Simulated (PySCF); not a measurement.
Core-level binding energies of `c1c[nH]nn1`

Species: C₂H₃N₃.
Atom-mapped SMILES: `[cH:1]1[cH:2][nH:3][n:4][n:5]1`

The calculation used PySCF, delta-SCF UKS SCAN, pcX-2 on the ionised atom, pcseg-1 elsewhere, spin-free X2C. These are vertical core ionisation energies against the vacuum level, from separate self-consistent calculations with and without the core hole.

Question: What binding energy does each computed site have?

Answer: 
```tsv
atom(s)	environment	level	binding energy (eV)	above the level's lowest (eV)	count
C1	aromatic CH next to a ring nitrogen	C 1s	291.46	0.00	1
C2	aromatic CH next to a ring nitrogen	C 1s	292.12	+0.66	1
N5	pyridine-type nitrogen	N 1s	405.65	0.00	1
N4	pyridine-type nitrogen	N 1s	406.50	+0.85	1
N3	pyrrole-type nitrogen	N 1s	407.76	+2.11	1
```

The listed C 1s values span 0.66 eV, from C1 (bonded to N (aromatic in the SMILES), C (aromatic in the SMILES) and H) to C2 (bonded to N (aromatic in the SMILES), C (aromatic in the SMILES) and H). Summing the Pauling electronegativity differences to the bonded atoms, each weighted by its formal bond order, gives +0.39 for the lowest site and +0.39 for the highest; the sum is the same at every site.

Lowest listed N 1s: N5, bonded to N (aromatic in the SMILES) and C (aromatic in the SMILES). Highest, 2.11 eV above it: N3, bonded to N (aromatic in the SMILES), C (aromatic in the SMILES) and H. Summing the Pauling electronegativity differences to the bonded atoms, each weighted by its formal bond order, gives -0.74 for the lowest site and -1.58 for the highest; the largest sum, 0.00, belongs to N4, 1.26 eV below the top. The smallest sum, -1.58, belongs to N3, 2.11 eV above the lowest.

Question: Which photon energy gives electrons from C 1s of C2 a kinetic energy of 20 eV, and what is their de Broglie wavelength?

Answer: hν = 292.12 + 20 = 312.12 eV, recoil neglected; λ = 12.264 Å/√(E/eV) = 2.74 Å.

Question: Give the binding energy of C 1s of C2 in hartree and in kJ/mol.

Answer: 292.12 eV = 10.7352 Eh = 28185 kJ/mol.

Isolated species at its PBE0-D3(BJ)/def2-SVP geometry, gas phase.

Run time: the PySCF run behind this (8 atoms in its input) needed 18 s on one thread of Arm Neoverse V1, with a peak memory of 0.39 GiB. The host was shared with other jobs, which can slow a run.
